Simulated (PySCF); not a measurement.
# C3H2O (2-cyclopropen-1-one): levels of theory compared

Aim: a comparison of 6 runs (HF/STO-3G, HF/3-21G, PBE/def2-SVPD, SVWN5/def2-SVPD, r2SCAN/def2-SVPD, SCS-MP2/def2-SVPD) of C3H2O (2-cyclopropen-1-one). The job is set up through a Python script.

The calculation is run with PySCF 2.14.0.

2 further runs of the same task are left out: 2 set aside as unsound or not needed.

### Step 1. The system as given

C3H2O has 6 atoms, charge 0, and is taken as a singlet. SMILES: `O=c1cc1`. Geometry: relaxed at PBE0-D4/def2-TZVP.

Bond lengths: O1–C2 1.196 Å, C2–C3 1.424 Å, C2–C4 1.424 Å, C3–C4 1.339 Å, C3–H5 1.083 Å, C4–H6 1.083 Å. Angles: O1–C2–C3 152.0°, O1–C2–C4 152.0°, C3–C2–C4 56.1°, C2–C3–C4 62.0°, C2–C4–C3 62.0°, C2–C3–H5 154.0°, C4–C3–H5 144.1°, C2–C4–H6 154.0°, C3–C4–H6 144.1°.

### Step 2. The energy at HF/STO-3G (run 1)

run.py

```python
from pyscf import gto, scf

mol = gto.M(
    atom='''
O   -0.019410  -1.860760   0.851810
C   -0.008060  -0.772930   0.353820
C    0.589100   0.229390  -0.462270
C   -0.581400   0.509900   0.123850
H    1.361720   0.623210  -1.110520
H   -1.341940   1.271190   0.243330
''',
    verbose=4,
    basis='sto-3g',
    charge=0,
    max_memory=1860,
)

hf = scf.RHF(mol)
hf.conv_tol = 1e-10
hf.kernel()
if not hf.converged:
    hf = hf.newton().run(hf.mo_coeff, hf.mo_occ)

e_tot = hf.e_tot
print('Final energy', e_tot)
```

Launch:

```console
$ OMP_NUM_THREADS=1 python run.py
```

Log:

```text
PySCF version 2.14.0

[... 60 lines left out ...]
converged SCF energy = -187.056850274063
Final energy -187.0568502740633
```

Wall time 0.56 s (1 thread of Arm Neoverse V1, shared host); peak memory 0.13 GiB.

### Step 3. The energy at HF/3-21G (run 2)

input.py

```python
from pyscf import gto, scf

molecule = gto.Mole()
molecule.atom = '''
O     -0.036680    -3.516327     1.609688
C     -0.015231    -1.460626     0.668623
C      1.113238     0.433484    -0.873564
C     -1.098687     0.963571     0.234043
H      2.573278     1.177696    -2.098579
H     -2.535899     2.402201     0.459827
'''
molecule.max_memory = 1860
molecule.verbose = 3
molecule.unit = 'bohr'
molecule.basis = '3-21g'
molecule.build()

mf = scf.RHF(molecule)
mf.conv_tol = 1e-10
mf.kernel()
if not mf.converged:
    mf = mf.newton().run(mf.mo_coeff, mf.mo_occ)

e_final = mf.e_tot
print('E(%s) = %.9f' % ('HF', e_final))
```

Launch:

```console
$ OMP_NUM_THREADS=1 python input.py
```

Log:

```text
converged SCF energy = -188.448852982423
E(HF) = -188.448852982
```

Run time: 0.58 s. Hardware: 1 thread of Arm Neoverse V1, shared host; peak memory 0.13 GiB.

Runs 3 to 4 aren't shown in full; the table further down has their settings and results.

### Step 4. A single-point energy at r2SCAN/def2-SVPD (run 5)

input.xyz

```xyz
6

O     -0.019410    -1.860760     0.851810
C     -0.008060    -0.772930     0.353820
C      0.589100     0.229390    -0.462270
C     -0.581400     0.509900     0.123850
H      1.361720     0.623210    -1.110520
H     -1.341940     1.271190     0.243330
```

input.py

```python
from pyscf import gto, dft

system = gto.Mole()
system.atom = 'input.xyz'
system.max_memory = 1860
system.basis = 'def2-svpd'
system.charge = 0
system.verbose = 3
system.build()

mf = dft.RKS(system)
mf.xc = 'r2scan'
mf.conv_tol = 1e-10
mf.grids.level = 5
mf.kernel()
if not mf.converged:
    mf = mf.newton().run(mf.mo_coeff, mf.mo_occ)

energy = mf.e_tot
print('Final energy', energy)
```

Launch:

```console
$ OMP_NUM_THREADS=1 python input.py
```

Log:

```text
converged SCF energy = -190.406251838801
Final energy -190.40625183880113
```

It took 36 s on 1 thread of Arm Neoverse V1, shared host; peak memory 0.57 GiB.

### Step 5. A single-point energy at SCS-MP2/def2-SVPD (run 6)

run.py

```python
# 2-cyclopropen-1-one
from pyscf import gto, mp

mol = gto.M(
    atom='''
O     -0.019410    -1.860760     0.851810
C     -0.008060    -0.772930     0.353820
C      0.589100     0.229390    -0.462270
C     -0.581400     0.509900     0.123850
H      1.361720     0.623210    -1.110520
H     -1.341940     1.271190     0.243330
''',
    max_memory=1860,
    verbose=3,
    basis='def2-svpd',
    charge=0,
)

myscf = mol.RHF()
myscf.conv_tol = 1e-10
myscf.kernel()
if not myscf.converged:
    myscf = myscf.newton().run(myscf.mo_coeff, myscf.mo_occ)

pt = mp.MP2(myscf, frozen=4).run()
energy = myscf.e_tot + 1.2 * pt.e_corr_os + pt.e_corr_ss / 3
print('E = %.10f Eh' % energy)
```

Launch:

```console
$ OMP_NUM_THREADS=1 python run.py
```

Log:

```text
converged SCF energy = -189.398510302699
E(RMP2) = -189.972056001696  E_corr = -0.573545698996303
E(SCS-RMP2) = -189.954864932238  E_corr = -0.556354629538711
E = -189.9548649322 Eh
```

Run time: 2.3 s. Hardware: 1 thread of Arm Neoverse V1, shared host; peak memory 0.27 GiB.

### Step 6. All runs side by side

```
run              level  integration grid  frozen core orbitals  energy (Eh)  dipole moment (D) of the reference  HOMO energy (eV)  LUMO energy (eV)  wall time
  1          HF/STO-3G                 –                     –  -187.056850                                3.14             -7.87              7.36     0.56 s
  2           HF/3-21G                 –                     –  -188.448853                                4.45            -10.52              3.36     0.58 s
  3      PBE/def2-SVPD                 5                     –  -190.297650                                4.12             -5.62             -2.36       17 s
  4    SVWN5/def2-SVPD                 5                     –  -188.928313                                4.20             -5.77             -2.62       12 s
  5   r2SCAN/def2-SVPD                 5                     –  -190.406252                                4.27             -5.89             -2.08       36 s
  6  SCS-MP2/def2-SVPD                 –                     4  -189.954865                                4.99            -10.80              2.35      2.3 s
```

### Step 7. Summary of results

| quantity | value |
| --- | --- |
| run 6: total energy | -189.95486 Eh |
| run 6: dipole moment (Hartree–Fock density) | 4.99 D |
| run 6: HOMO energy (Hartree–Fock orbitals) | -10.80 eV |
| run 6: LUMO energy (Hartree–Fock orbitals) | 2.35 eV |
| run 6: HOMO–LUMO gap (Hartree–Fock orbitals) | 13.15 eV |
| run 6: correlation energy (4 core orbitals frozen) | -556.4 mEh |

In words: Over runs 1, 2, 3, 4, 5 the dipole moment (its size) runs from 3.14 D (HF/STO-3G) to 4.45 D (HF/3-21G). Over runs 1, 2, 3, 4, 5 the HOMO–LUMO gap runs from 3.15 eV (SVWN5/def2-SVPD) to 15.23 eV (HF/STO-3G). The two ends differ in method and basis. Totals of different functionals can't be ranked against each other. In run 1 the basis is minimal, so the values are rough. All runs together took 68 s, the longest 36 s.
